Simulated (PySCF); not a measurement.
**C₅H₇N: a tour of settings**

Aim: see how C₅H₇N (`[H]/N=C/C(C)=C=C`) answers to the choice of functional, basis, grid and SCF options, and what happens with inputs that are wrong on purpose.

Computed with PySCF 2.14.0, with density-fitted response routines of our own, on a single molecule, in the gas phase or a continuum. Atoms count from 0, in the outputs and in this text.

**1. Starting geometry**

13 atoms, charge 0, multiplicity 1; geometry from: GFN2-xTB.

Bonds of the start (Å): C0–C1 1.29, C1–C2 1.31, C2–C3 1.50, C2–C4 1.46, C4–N5 1.26, C0–H6 1.08, C0–H7 1.08, C3–H8 1.09, C3–H9 1.09, C3–H10 1.09, C4–H11 1.10, N5–H12 1.02.

**2. Indirect couplings: PBE0/pcJ-1**

The job: settings as JSON, then the geometry in Å.

```
{"job": {"kind": "j", "xc": "PBE0", "basis": "pcJ-1", "scf": {"conv": 1e-11}}, "charge": 0, "multiplicity": 1}
C      2.384393     0.014833    -0.795956
C      1.169453    -0.041277    -0.361083
C     -0.068471    -0.074896     0.067445
C     -0.607398    -1.176376     0.933238
C     -0.984228     0.997292    -0.300672
N     -2.178662     0.980271     0.105383
H      3.168548     0.504425    -0.239051
H      2.675632    -0.429214    -1.735482
H     -0.973778    -0.753614     1.866036
H     -1.451656    -1.645866     0.433361
H      0.157112    -1.919612     1.141691
H     -0.544173     1.779781    -0.936376
H     -2.751158     1.764739    -0.196262
```

Level: PBE0/pcJ-1 indirect spin-spin coupling, non-relativistic, gas phase.

The run is started by

```sh
$ OMP_NUM_THREADS=1 python probes_run.py task.json out
```

This one command runs all jobs of the session in turn.

The program printed:

```text
final grid: 104640 points
cycle   1  E = -249.0787935053  dE =  7.634e-01  |g| = 4.364e-01  |ddm| = 3.140e+00
cycle   2  E = -249.0342592846  dE =  4.453e-02  |g| = 6.356e-01  |ddm| = 1.229e+00
cycle   3  E = -249.1213290755  dE = -8.707e-02  |g| = 1.336e-01  |ddm| = 8.008e-01
cycle   4  E = -249.1254029287  dE = -4.074e-03  |g| = 4.133e-02  |ddm| = 1.557e-01
cycle   5  E = -249.1258007248  dE = -3.978e-04  |g| = 1.364e-02  |ddm| = 4.954e-02
cycle   6  E = -249.1258433939  dE = -4.267e-05  |g| = 3.259e-03  |ddm| = 1.128e-02
cycle   7  E = -249.1258458547  dE = -2.461e-06  |g| = 7.867e-04  |ddm| = 2.722e-03
cycle   8  E = -249.1258459905  dE = -1.358e-07  |g| = 2.463e-04  |ddm| = 1.054e-03
cycle   9  E = -249.1258460036  dE = -1.305e-08  |g| = 9.426e-05  |ddm| = 2.988e-04
cycle  10  E = -249.1258460056  dE = -2.027e-09  |g| = 3.368e-05  |ddm| = 1.014e-04
cycle  11  E = -249.1258460059  dE = -2.481e-10  |g| = 1.110e-05  |ddm| = 4.477e-05
cycle  12  E = -249.1258460059  dE = -2.581e-11  |g| = 1.775e-06  |ddm| = 1.219e-05
cycle  13  E = -249.1258460059  dE = -1.080e-12  |g| = 7.022e-07  |ddm| = 2.914e-06
converged SCF energy = -249.1258460059

Indirect spin-spin couplings (Hz)
  i      j    bonds     total        FC       PSO       DSO        SD
  0 C    1 C    1    108.490   115.888    -7.543     0.146         -
  0 C    2 C    2      6.583     7.223    -0.511    -0.129         -
  0 C    3 C    3      3.688     3.578     0.177    -0.066         -
  0 C    4 C    3      5.452     5.484     0.015    -0.047         -
  0 C    6 H    1    166.657   165.415     0.665     0.577         -
  0 C    7 H    1    166.598   165.355     0.665     0.577         -
  0 C    8 H    4     -2.355    -2.368     0.321    -0.308         -
  0 C    9 H    4     -2.327    -2.340     0.322    -0.309         -
  0 C   11 H    4     -0.574    -0.558     0.029    -0.045         -
  0 C   12 H    5      1.550     1.572     0.254    -0.276         -
  1 C    2 C    1    107.008   114.313    -7.543     0.238         -
  1 C    3 C    2      0.557     0.643    -0.061    -0.024         -
  1 C    4 C    2      1.442     1.364     0.068     0.010         -
  1 C    5 N    3     -4.888    -3.386     0.096     0.038    -1.636
  1 C    6 H    2     -6.783    -5.166    -1.088    -0.529         -
  1 C    7 H    2     -6.796    -5.178    -1.089    -0.529         -
  1 C    8 H    3      5.913     5.995     0.255    -0.337         -
  1 C    9 H    3      5.931     6.011     0.259    -0.339         -
  1 C   10 H    3      5.242     5.436    -0.319     0.125         -
  1 C   11 H    3      2.093     2.223    -0.285     0.156         -
  1 C   12 H    4      0.328     0.347     0.371    -0.390         -
  2 C    3 C    1     44.688    45.436    -0.979     0.231         -
  2 C    4 C    1     63.201    65.587    -2.664     0.278         -
  2 C    5 N    2     -9.666   -10.600     0.135     0.009     0.790
  2 C    6 H    3      9.535     9.533     0.378    -0.375         -
  2 C    7 H    3      9.534     9.532     0.378    -0.375         -
  2 C    8 H    2     -8.966    -9.020     0.077    -0.024         -
  2 C    9 H    2     -8.948    -9.000     0.076    -0.024         -
  2 C   10 H    2     -3.705    -3.501    -0.109    -0.095         -
  2 C   11 H    2     13.514    14.020    -0.361    -0.145         -
  2 C   12 H    3     20.232    20.428     0.409    -0.605         -
  3 C    4 C    2     -0.556    -0.418    -0.132    -0.006         -
  3 C    5 N    3     -2.765    -2.794     0.038    -0.008    -0.001
  3 C    6 H    4     -4.408    -4.405     0.226    -0.230         -
  3 C    7 H    4     -4.409    -4.406     0.226    -0.230         -
  3 C    8 H    1    130.344   128.694     0.962     0.687         -
  3 C    9 H    1    130.417   128.770     0.960     0.687         -
  3 C   10 H    1    127.046   125.356     1.028     0.662         -
  3 C   11 H    3      2.784     2.835     0.428    -0.478         -
  3 C   12 H    4     -0.150    -0.130     0.439    -0.459         -
  4 C    5 N    1     -7.615   -13.586     8.112    -0.052    -2.088
  4 C    6 H    4     -7.286    -7.256     0.144    -0.173         -
  4 C    7 H    4     -7.287    -7.257     0.144    -0.173         -
  4 C    8 H    3      2.532     2.714    -0.152    -0.029         -
  4 C    9 H    3      2.547     2.729    -0.155    -0.028         -
  4 C   10 H    3      7.142     7.196     0.385    -0.439         -
  4 C   11 H    1    154.743   154.298    -0.529     0.973         -
  4 C   12 H    2     -7.160    -4.032    -2.380    -0.748         -
  5 N    6 H    5     -1.060    -1.136    -0.057     0.101     0.032
  5 N    7 H    5     -1.059    -1.135    -0.057     0.101     0.032
  5 N    8 H    4      0.282     0.182     0.166    -0.077     0.011
  5 N    9 H    4      0.283     0.183     0.167    -0.078     0.011
  5 N   10 H    4     -0.984    -1.055    -0.097     0.150     0.017
  5 N   11 H    2      3.619     2.496     0.984     0.293    -0.154
  5 N   12 H    1    -52.578   -51.513    -0.802    -0.211    -0.053
  6 H    7 H    2    -20.477   -20.759     3.913    -3.631         -
  6 H    8 H    5      6.365     6.459     0.685    -0.779         -
  6 H    9 H    5      5.666     5.772     1.151    -1.256         -
  6 H   10 H    5      0.230     0.312     0.383    -0.465         -
  6 H   11 H    5      0.786     0.858     0.310    -0.383         -
  6 H   12 H    6     -2.561    -2.459     0.806    -0.907         -
  7 H    8 H    5      5.726     5.832     1.150    -1.256         -
  7 H    9 H    5      6.310     6.404     0.690    -0.784         -
  7 H   10 H    5      0.228     0.309     0.382    -0.463         -
  7 H   11 H    5      0.786     0.858     0.308    -0.380         -
  7 H   12 H    6     -2.562    -2.461     0.806    -0.907         -
  8 H    9 H    2    -18.703   -18.850     2.567    -2.420         -
  8 H   10 H    2    -13.485   -13.573     2.804    -2.716         -
  8 H   11 H    4     -0.893    -0.771     1.537    -1.659         -
  8 H   12 H    5      0.459     0.584     1.342    -1.467         -
  9 H   10 H    2    -13.430   -13.518     2.807    -2.719         -
  9 H   11 H    4     -0.888    -0.766     1.536    -1.658         -
  9 H   12 H    5      0.452     0.576     1.342    -1.466         -
 10 H   11 H    4      0.632     0.694     1.749    -1.810         -
 11 H   12 H    3     16.589    17.338     0.042    -0.791         -
```

Wall time 30 s (1 thread of Intel Xeon Platinum 8488C, shared host); peak memory 0.89 GiB.

Beyond four bonds or across contacts, the largest of 1 Hz or more: H6–H8 6.4 Hz, H7–H9 6.3 Hz, H7–H8 5.7 Hz, H6–H9 5.7 Hz.

Couplings of 1 Hz or more over one to four bonds, nine at most for each number, with means over like pairs (isotopes 13C, 1H, 15N):

```csv
pair,bonds,J (Hz),Fermi contact (Hz),dihedral (°)
C0–H6,1,166.6,165.4,–
C4–H11,1,154.7,154.3,–
C3–H8,1,129.3,127.6,–
C0–C1,1,108.5,115.9,–
C1–C2,1,107.0,114.3,–
C2–C4,1,63.2,65.6,–
N5–H12,1,-52.6,-51.5,–
C2–C3,1,44.7,45.4,–
C4–N5,1,-7.6,-13.6,–
H6–H7,2,-20.5,-20.8,–
H8–H9,2,-15.2,-15.3,–
C2–H11,2,13.5,14.0,–
C2–N5,2,-9.7,-10.6,–
C2–H8,2,-7.2,-7.2,–
C4–H12,2,-7.2,-4.0,–
C1–H6,2,-6.8,-5.2,–
C0–C2,2,6.6,7.2,–
N5–H11,2,3.6,2.5,–
C2–H12,3,20.2,20.4,-180
H11–H12,3,16.6,17.3,0
C2–H6,3,9.5,9.5,–
C1–H8,3,5.7,5.8,–
C0–C4,3,5.5,5.5,–
C1–N5,3,-4.9,-3.4,-180
C4–H8,3,4.1,4.2,–
C0–C3,3,3.7,3.6,–
C3–H11,3,2.8,2.8,-180
C4–H6,4,-7.3,-7.3,–
C3–H6,4,-4.4,-4.4,–
C0–H8,4,-1.6,-1.6,–
```

Means hide unlike values in this fixed geometry: C2–H8 from -9.0 to -3.7 Hz; C4–H8 from 2.5 to 7.1 Hz. They hold only if the pairs exchange fast.

The spin-dipole term was solved for some atoms only; pairs without it lack that part.

Quadrupole couplings from the field gradients of the same density:

```csv
atom,isotope,eQq/h (MHz),η
N5,14N,-4.671,0.33
```

**3. Excited states and response: B97-2/def2-SVPD in acetonitrile**

The job, as its differences from that of step 2:

```diff
@@ -1,2 +1,2 @@
-{"job": {"kind": "j", "xc": "PBE0", "basis": "pcJ-1", "scf": {"conv": 1e-11}}, "charge": 0, "multiplicity": 1}
+{"job": {"kind": "uv", "xc": "B97-2", "basis": "def2-SVPD", "solvent": "acetonitrile", "nstates": 6, "ntriplets": 5, "tda": false, "grid": 3}, "charge": 0, "multiplicity": 1}
 C      2.384393     0.014833    -0.795956
```

With the program's defaults for keys left out, this is: TDDFT B97-2/def2-SVPD, vertical, IEF-PCM acetonitrile (non-equilibrium linear response), core orbitals frozen in the response.

The program printed:

```text
coarse grid: 10832 points
cycle   1  E = -249.1057944834  dE =  6.950e-01  |g| = 4.053e-01  |ddm| = 8.115e+00
cycle   2  E = -249.0696233774  dE =  3.617e-02  |g| = 5.798e-01  |ddm| = 3.539e+00
cycle   3  E = -249.1452561123  dE = -7.563e-02  |g| = 1.095e-01  |ddm| = 2.277e+00
cycle   4  E = -249.1482737101  dE = -3.018e-03  |g| = 2.356e-02  |ddm| = 2.816e-01
cycle   5  E = -249.1484027890  dE = -1.291e-04  |g| = 9.320e-03  |ddm| = 8.287e-02
cycle   6  E = -249.1484236414  dE = -2.085e-05  |g| = 2.481e-03  |ddm| = 1.823e-02
cycle   7  E = -249.1484251266  dE = -1.485e-06  |g| = 5.737e-04  |ddm| = 8.138e-03
final grid: 153152 points
cycle   8  E = -249.1727157709  dE = -2.726e-05  |g| = 1.830e-03  |ddm| = 1.821e-01
cycle   9  E = -249.1727154900  dE =  2.809e-07  |g| = 2.139e-03  |ddm| = 1.294e-02
cycle  10  E = -249.1727166226  dE = -1.133e-06  |g| = 4.524e-04  |ddm| = 4.337e-03
cycle  11  E = -249.1727166642  dE = -4.166e-08  |g| = 2.286e-04  |ddm| = 1.664e-03
cycle  12  E = -249.1727166762  dE = -1.199e-08  |g| = 4.553e-05  |ddm| = 6.603e-04
cycle  13  E = -249.1727166767  dE = -4.397e-10  |g| = 1.952e-05  |ddm| = 1.578e-04
converged SCF energy = -249.1727166767

Static polarisability (au): isotropic 103.457, principal 62.715 80.355 167.303

Singlet excitations
state   eV       nm        f      main configurations
  1   4.7982    258.4   0.00051   H-1->L 0.98
  2   5.4052    229.4   0.00114   H-2->L 0.93
  3   5.6831    218.2   0.59526   H->L 0.93
  4   5.8079    213.5   0.00026   H->L+1 0.94
  5   6.7520    183.6   0.17681   H-1->L+1 0.92
  6   6.9430    178.6   0.00001   H->L+2 0.98

Triplet excitations (Tamm-Dancoff, eV): 3.7449 4.2468 5.0710 5.0943 5.5248
```

Wall time 18 s (1 thread of Intel Xeon Platinum 8488C, shared host); peak memory 0.76 GiB.

Frontier orbitals and where they lie:

```csv
orbital,eV,atoms
HOMO−3,-9.56,"N5 34 %, C4 30 %, C3 10 %"
HOMO−2,-7.93,"C0 32 %, C1 30 %, N5 17 %"
HOMO−1,-7.34,"N5 46 %, C4 14 %, C0 9 %"
HOMO,-7.07,"C2 28 %, C1 27 %, N5 15 %"
LUMO,-1.11,"N5 26 %, C4 22 %, C1 22 %"
LUMO+1,0.17,"C0 34 %, C1 32 %, C2 7 %"
LUMO+2,0.89,"C0 22 %, C1 18 %, C4 13 %"
```

With each of the 6 states as a Gaussian band of 0.4 eV half-width at 1/e, the curve within the window shown has maxima at 218 nm (ε 24,000), 184 nm (ε 7,200) L/(mol cm). Beyond the last state computed it falls off for lack of states. The curve at chosen wavelengths:

```tsv
nm	ε (L/mol/cm)
171	1587
176	4303
181	6802
186	6849
191	5022
196	4142
201	6541
206	12434
211	19404
216	23740
221	23261
226	18757
231	12763
235	8427
240	4462
245	2114
250	915
255	372
260	149
265	63
270	30
275	17
280	10
285	6
290	4
295	2
```

Further results of this job:

```csv
property,computed
dipole moment (D),2.67
polarisability (Å³),15.33
HOMO–LUMO gap (eV),5.96
−ε(HOMO) (eV),7.07
```

(Continued in part 2 of 2.)
